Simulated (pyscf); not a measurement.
# Concerted fragmentation: GeH₃• (SMILES [GeH3]) + H₃C–Cl (SMILES CCl) → GeH₂ (SMILES [GeH2]) [singlet] + H₂ (SMILES [H][H]) + •H₂C–Cl (SMILES [CH2]Cl)

Gas phase, doublet surface, charge 0. Bonds broken: Ge1–H2, C5–H7. Bonds formed: H2–H7. Structures and frequencies: ωB97X-D3(BJ)/def2-SVP in PySCF.

Transition state (Å):

```xyz
9

Ge     0.2432     0.6302    -1.4320
H     -0.4553    -0.7763    -0.5054
H      1.4164     0.8104    -0.3855
H     -0.7238     1.6567    -0.7139
C     -0.5689    -0.0767     1.9962
Cl    -1.2165    -1.5239     2.6389
H     -0.4226    -0.3865     0.2731
H      0.4855     0.1081     2.2206
H     -1.2597     0.7700     1.9527
```

One imaginary mode, 751i cm⁻¹; descent along it reached the two sides named, in the forms told below.

```tsv
bond	change	reactant side (Å)	saddle	product side
Ge1–H2	breaks	1.540	1.823	2.027
C5–H7	breaks	1.098	1.757	3.3
H2–H7	forms	3.0	0.871	0.788
```

Electronic energies relative to the separated reactants (kcal/mol):

| level | barrier | reaction energy | reverse barrier |
|---|---|---|---|
| ωB97X-D3(BJ)/def2-TZVP | 57.3 | +62.2 | -4.9 |
| PBE/def2-TZVP | 47.0 | +59.9 | -12.9 |
| r²SCAN/def2-TZVP | 51.0 | +62.3 | -11.3 |
| B3LYP-D3(BJ)/def2-TZVP | 50.0 | +57.6 | -7.6 |
| PBE0-D3(BJ)/def2-TZVP | 52.8 | +63.5 | -10.6 |
| M06-2X/def2-TZVP | 60.1 | +63.6 | -3.5 |
| ωB97M-D3(BJ)/def2-TZVP | 56.5 | +60.5 | -3.9 |
| HF/def2-TZVP | 70.1 | +57.5 | 12.6 |

With ωB97M-D3(BJ)/def2-TZVP energies and thermal terms (ideal gas, 1 atm, RRHO with modes under 100 cm⁻¹ raised to 100, one conformer, R ln 2 for chiral ones without a mode under 150 cm⁻¹), in kcal/mol:

```tsv
T (K)	ΔH‡	ΔG‡	ΔH	ΔG
298	52.0	60.0	+53.7	+44.0
600	53.3	67.7	+55.1	+33.5
900	54.6	74.6	+55.6	+22.6
1200	55.9	81.0	+55.5	+11.6
```

On the product side the descent ends in a bound adduct, 8.3 kcal/mol under the separated species and 3.4 kcal/mol under the saddle at ωB97X-D3(BJ)/def2-TZVP. At ωB97X-D3(BJ)/def2-TZVP, B3LYP-D3(BJ), M06-2X, ωB97M-D3(BJ) the saddle lies under the separated products, which points to a path from their complex (located at ωB97X-D3(BJ) alone), and parting the products costs more than the saddle. At PBE, r²SCAN, PBE0-D3(BJ) this geometry lies further under the separated products, by 10.6 to 12.9 kcal/mol. These are single points on another level's saddle, and without the adduct's energy at the same levels they don't tell whether a barrier from the adduct remains. The same reactants have a lower exit, to H₃C–GeH₃ + Cl• (barrier +20.9 kcal/mol at ωB97M-D3(BJ)/def2-TZVP, against +56.5 kcal/mol here). One saddle was located; it need not be the lowest between these sides. Elements up to Kr have no core potential and no relativistic terms here.
